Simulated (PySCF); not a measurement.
**One shape, several levels: BHO2 (SMILES O=BO)**

Wanted: a comparison of 6 runs (BCCD(T)/STO-3G, CCSDT(Q)/STO-3G, CCSDT/STO-3G, QCISD(T)/STO-3G, CISD/STO-3G, CCSD(T)/STO-3G) of BHO2. The job is set up through a Python script.

Program for the calculation: PySCF 2.14.0.

4 further runs of the same task are left out: 4 set aside as unsound or not needed.

## (1) The system as given

BHO2: 4 atoms, total charge 0, spin state singlet. As SMILES, `O=BO`. The coordinates come from a PBE0-D4/def2-TZVP relaxation.

Bond lengths: O1–B2 1.210 Å, B2–O3 1.322 Å, O3–H4 0.960 Å. Angles: O1–B2–O3 177.5°, B2–O3–H4 117.0°.

## (2) The energy at BCCD(T)/STO-3G (run 1)

job.py reads:

```python
from pyscf import gto, scf, cc
from pyscf.cc.bccd import bccd_kernel_

mol = gto.M(
    atom='''
O     -2.938713     0.989272     0.809748
B     -0.801055     0.249444     0.469786
O      1.543339    -0.570697     0.205224
H      2.196429    -0.668018    -1.484758
''',
    verbose=3,
    unit='bohr',
    spin=0,
    max_memory=1860,
    basis='sto-3g',
)

mf = scf.RHF(mol)
mf.conv_tol = 1e-10
mf.kernel()
if not mf.converged:
    mf = mf.newton().run(mf.mo_coeff, mf.mo_occ)

mycc = cc.CCSD(mf, frozen=3).run()
mycc = bccd_kernel_(mycc, diis=True)
e_t = mycc.ccsd_t()
e_final = mycc.e_tot + e_t
print(f'total energy: {e_final:.8f} hartree')
```

Started as:

```bash
$ OMP_NUM_THREADS=1 python job.py
```

Log:

```text
converged SCF energy = -172.702109576098
E(CCSD) = -172.8671082296046  E_corr = -0.1649986535068615
BCCD loop starts.

[... 21 lines left out ...]
CCSD converged
[... 23 lines left out ...]
CCSD converged
[... 22 lines left out ...]
CCSD converged
[... 3 lines left out ...]
******** <class 'pyscf.cc.ccsd.CCSD'> ********
CC2 = 0
CCSD nocc = 8, nmo = 13
frozen orbitals 3
max_cycle = 50
direct = 0
conv_tol = 1e-07
conv_tol_normt = 1e-05
diis_space = 6
diis_start_cycle = 0
diis_start_energy_diff = 1e+09
Init E_corr(CCSD) = -0.172121085812359
cycle = 1  E_corr(CCSD) = -0.172125271097842  dE = -4.18528548e-06  norm(t1,t2) = 0.000137622
cycle = 2  E_corr(CCSD) = -0.172124109516648  dE = 1.16158119e-06  norm(t1,t2) = 2.55032e-05
cycle = 3  E_corr(CCSD) = -0.172123561244131  dE = 5.48272517e-07  norm(t1,t2) = 1.44518e-05
cycle = 4  E_corr(CCSD) = -0.172123418676947  dE = 1.42567184e-07  norm(t1,t2) = 3.58689e-06
cycle = 5  E_corr(CCSD) = -0.172123299712664  dE = 1.18964283e-07  norm(t1,t2) = 7.32681e-07
cycle = 6  E_corr(CCSD) = -0.172123351341312  dE = -5.16286481e-08  norm(t1,t2) = 2.8545e-07
CCSD converged
E(CCSD) = -172.8646512202917  E_corr = -0.1721233513413122
BCC iter:    3  E:    -172.864651220292  dE:    3.197e-07  |t1|:    8.796e-07
CCSD(T) correction = -0.013112728759038
total energy: -172.87776395 hartree
```

Wall time 0.76 s (1 thread of Intel Xeon Platinum 8488C (Sapphire Rapids), shared host); peak memory 0.1 GiB.

## (3) A single-point energy at CCSDT(Q)/STO-3G (run 2)

run.py reads:

```python
from pyscf import gto, scf, cc

mol = gto.M(
    atom='''
O     -2.938713     0.989272     0.809748
B     -0.801055     0.249444     0.469786
O      1.543339    -0.570697     0.205224
H      2.196429    -0.668018    -1.484758
''',
    basis='sto-3g',
    unit='bohr',
    verbose=4,
    max_memory=1860,
)

mf = scf.RHF(mol)
mf.conv_tol = 1e-10
mf.kernel()
if not mf.converged:
    mf = mf.newton().run(mf.mo_coeff, mf.mo_occ)

mycc = cc.CCSDT(mf, frozen=3)
mycc.kernel()
e_bracket, e_q = mycc.ccsdt_q()
energy = mycc.e_tot + e_q
print(f'total energy: {energy:.8f} hartree')
```

Started as:

```bash
$ OMP_NUM_THREADS=1 python run.py
```

Log:

```text
PySCF version 2.14.0

[INPUT] num. atoms = 4
[INPUT] num. electrons = 22
[INPUT] charge = 0
[INPUT] spin (= nelec alpha-beta = 2S) = 0
[INPUT] symmetry False subgroup None
[INPUT] Mole.unit = bohr
[INPUT] Symbol           X                Y                Z      unit          X                Y                Z       unit  Magmom
[INPUT]  1 O     -1.555099949034   0.523500197801   0.428500188188 AA   -2.938713000000   0.989272000000   0.809748000000 Bohr   0.0
[INPUT]  2 B     -0.423900050694   0.132000080201   0.248600045209 AA   -0.801055000000   0.249444000000   0.469786000000 Bohr   0.0
[INPUT]  3 O      0.816699827524  -0.301999846740   0.108599863934 AA    1.543339000000  -0.570697000000   0.205224000000 Bohr   0.0
[INPUT]  4 H      1.162300172204  -0.353499902084  -0.785700097331 AA    2.196429000000  -0.668018000000  -1.484758000000 Bohr   0.0

nuclear repulsion = 54.0055786723739
number of shells = 10
number of NR pGTOs = 48
number of NR cGTOs = 16
basis = sto-3g
ecp = {}

[... 41 lines left out ...]
converged SCF energy = -172.702109576098
[... 16 lines left out ...]
WARN: A large `blksize` is being used, which may cause large memory consumption
[... 12 lines left out ...]
Init t2, MP2 energy = -172.856932990751  E_corr(MP2) -0.154823414653
[... 15 lines left out ...]
RCCSDT converged
[... 5 lines left out ...]
total energy: -172.87823607 hartree
```

Run time: 1.6 s. Hardware: 1 thread of Intel Xeon Platinum 8488C (Sapphire Rapids), shared host; peak memory 0.11 GiB.

Run 3 isn't shown in full; the table further down has it.

## (4) A single-point energy at QCISD(T)/STO-3G (run 4)

mol.xyz reads:

```xyz
4
BHO2
O     -1.555100     0.523500     0.428500
B     -0.423900     0.132000     0.248600
O      0.816700    -0.302000     0.108600
H      1.162300    -0.353500    -0.785700
```

job.py reads:

```python
from pyscf import gto, cc

mol = gto.M(
    atom='mol.xyz',
    verbose=3,
    basis='sto-3g',
    max_memory=1860,
)

calc0 = mol.RHF()
calc0.conv_tol = 1e-10
calc0.kernel()
if not calc0.converged:
    calc0 = calc0.newton().run(calc0.mo_coeff, calc0.mo_occ)

mycc = cc.QCISD(calc0, frozen=3)
mycc.kernel()
e_t = mycc.qcisd_t()
etot = mycc.e_tot + e_t
print(f'total energy: {etot:.8f} hartree')
```

Started as:

```bash
$ OMP_NUM_THREADS=1 python job.py
```

Log:

```text
converged SCF energy = -172.702109578415
E(QCISD) = -172.8719761999662  E_corr = -0.1698666215509784
QCISD(T) correction = -0.0076048545075451
total energy: -172.87958105 hartree
```

It took 0.66 s on 1 thread of Intel Xeon Platinum 8488C (Sapphire Rapids), shared host; peak memory 0.12 GiB.

Run 5 isn't shown in full; the table further down has it.

## (5) The energy at CCSD(T)/STO-3G (run 6)

job.py reads:

```python
from pyscf import gto, scf, cc

mol = gto.M(
    atom='''
O     -2.938713     0.989272     0.809748
B     -0.801055     0.249444     0.469786
O      1.543339    -0.570697     0.205224
H      2.196429    -0.668018    -1.484758
''',
    unit='bohr',
    verbose=3,
    max_memory=1860,
    basis='sto-3g',
)

myscf = scf.RHF(mol)
myscf.conv_tol = 1e-10
myscf.kernel()
if not myscf.converged:
    myscf = myscf.newton().run(myscf.mo_coeff, myscf.mo_occ)

mycc = cc.CCSD(myscf, frozen=3)
mycc.kernel()
e_t = mycc.ccsd_t()
etot = mycc.e_tot + e_t
print('E(%s) = %.9f' % ('CCSD(T)', etot))
```

Started as:

```bash
$ OMP_NUM_THREADS=1 python job.py
```

Log:

```text
converged SCF energy = -172.702109576098
E(CCSD) = -172.8671082296046  E_corr = -0.1649986535068615
CCSD(T) correction = -0.0106960175749462
E(CCSD(T)) = -172.877804247
```

Wall time 0.58 s (1 thread of Intel Xeon Platinum 8488C (Sapphire Rapids), shared host); peak memory 0.1 GiB.

## (6) The series

| run | level | energy (Eh) | correlation energy (mEh) | wall time |
| --- | --- | --- | --- | --- |
| 1 | BCCD(T)/STO-3G | -172.877764 | -175.7 | 0.76 s |
| 2 | CCSDT(Q)/STO-3G | -172.878236 | -176.1 | 1.6 s |
| 3 | CCSDT/STO-3G | -172.878720 | -176.6 | 1 s |
| 4 | QCISD(T)/STO-3G | -172.879581 | -177.5 | 0.66 s |
| 5 | CISD/STO-3G | -172.858919 | -156.8 | 0.6 s |
| 6 | CCSD(T)/STO-3G | -172.877804 | -175.7 | 0.58 s |

## (7) Results

| quantity | value |
| --- | --- |
| run 6: total energy | -172.87780 Eh |
| run 6: dipole moment (Hartree–Fock density) | 2.74 D |
| run 6: HOMO energy (Hartree–Fock orbitals) | -9.76 eV |
| run 6: LUMO energy (Hartree–Fock orbitals) | 10.45 eV |
| run 6: HOMO–LUMO gap (Hartree–Fock orbitals) | 20.21 eV |
| run 6: correlation energy (3 core orbitals frozen) | -175.7 mEh |
| run 6: (T) correction | -10.70 mEh |
| run 6: T1 diagnostic | 0.021 |

In words: In runs 1, 2, 3, 4, 5, 6 the basis is minimal, so the values are rough. All runs together took 5.3 s, the longest 1.6 s.
